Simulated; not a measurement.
Compare A (`CCCC(C)=O`) with its isomer B (`C=COC(C)C`).

Isolated molecules relaxed with PBE0-D4/def2-TZVP; ΔE leaves out vibrations. CCSD(T)/CBS adds triple-zeta CCSD(T) − MP2 to the extrapolated MP2 energy (def2 sets, frozen cores). Functionals use def2-TZVPP. B3LYP here is the variant with VWN-RPA as its local correlation; programs differ in this. Each species was taken in one conformer, which may not be the lowest.

Q: Which isomer does CCSD(T)/CBS put lower? Give the gap. (Estimate.)

A: The calculation gave: A, by 80.9 kJ/mol.

Q: Give E(B) − E(A) in kJ/mol with r2SCAN-D4, CCSD(T)/def2-TZVPP, B3LYP, PBE0-D4, HF/def2-TZVPP, B3LYP-D4, CCSD/def2-TZVPP. (Best estimate.)

A: the program gave: r2SCAN-D4 80.9, CCSD(T)/def2-TZVPP 82.7, B3LYP 79.2, PBE0-D4 84.3, HF/def2-TZVPP 89.4, B3LYP-D4 79.3, CCSD/def2-TZVPP 84.5. None reverses the order clearly.

Largest T1 diagnostic: 0.012.

Wall times of runs on species here (16 atoms): PBE0-D4/def2-TZVPP single point (2 runs), 2.1 to 3.6 s each; PBE0-D4/def2-TZVP vibrational analysis, 2.5 min. They ran on one NVIDIA H100 GPU, with 2 threads of AMD EPYC 7R13. The hosts and some GPUs were shared, and the program was a development build.
